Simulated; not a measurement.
Reaction: CH3NO (SMILES NC=O) → NH2 (SMILES [NH2], doublet) + CHO (SMILES O=[CH], doublet) (the C-N bond breaks)
Each species at its own B3LYP-D3(BJ)/def2-TZVP minimum, one conformer.

Property: bond dissociation energy (0 K, harmonic B3LYP-D3(BJ) zero-point energies), in kJ/mol. Radicals and triplets start from unrestricted determinants; spin-orbit coupling is neglected. CBS(X,Y): correlation extrapolated as X^-3, Hartree-Fock from the larger set (Q,5: extrapolated as (X+1)exp(-9√X)). A bracket is a step between two methods taken in the basis named. Functionals run without relativity, which enters their misses. Double hybrids freeze cores in their MP2 part. 'core' is core correlation in cc-pwCVTZ, 'X2C' scalar relativity in cc-pVTZ-DK, both at CCSD(T).

CCSD(T)/CBS(cc-pVQZ,cc-pV5Z) + [CCSDT(Q) - CCSD(T)]/cc-pVDZ + core + X2C gives 409.3 kJ/mol.

Question: What does PBE/def2-TZVPD give here, and how do the other levels compare?

Answer: PBE gives 416.8 kJ/mol, 7.5 kJ/mol above it. Differences of the others: r2SCAN/def2-TZVPD -11.2; PBE0/def2-TZVPD 2.2; wB97M-V/def2-TZVPD 3.9; B2PLYP/def2-TZVPD -11.2; CCSD(T)/CBS(cc-pVQZ,cc-pV5Z) + core + X2C 0.7 kJ/mol. Nearer than PBE: PBE0/def2-TZVPD, wB97M-V/def2-TZVPD, CCSD(T)/CBS(cc-pVQZ,cc-pV5Z) + core + X2C.
